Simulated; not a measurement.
Rock-salt MgSe: width of the whole s-p valence band by level of theory

No measured value is used here.

```
level (code)           value (eV)  cell (Å³/atom)
---------------------  ----------  --------------
LDA                12.97           20.35
BLYP               12.90           20.35
PBE                12.92           20.35
PBEsol             12.95           20.35
PBE-D3(BJ)           ___           19.94
PBE-D4             12.97           20.15
r²SCAN-D4          13.39           20.24
r²SCAN+rVV10       13.39           20.28
HSE06                ___           20.35
HSE06-D3(BJ)         ___           19.36
LC-ωPBE              ___           19.95
Hartree–Fock       17.75           20.35
```

### Question
Fill in the missing entries.

### Answer

- PBE-D3(BJ), value (eV): 13.03
- HSE06, value (eV): 14.13
- HSE06-D3(BJ), value (eV): 14.44
- LC-ωPBE, value (eV): 16.02

Widths are read from band energies on the run's k points.  Values are at the measured cell; PBE-D3(BJ) at the level's own relaxed cell; PBE-D4 at the level's own relaxed cell; r²SCAN-D4 at the level's own equilibrium cell; r²SCAN+rVV10 at the level's own equilibrium cell; HSE06-D3(BJ) at the level's own equilibrium cell; LC-ωPBE at the level's own equilibrium cell. Cutoffs and k meshes differ between the levels. The program's density-functional and Hartree–Fock values are scalar-relativistic unless marked +SOC, with PAW data made under PBE.
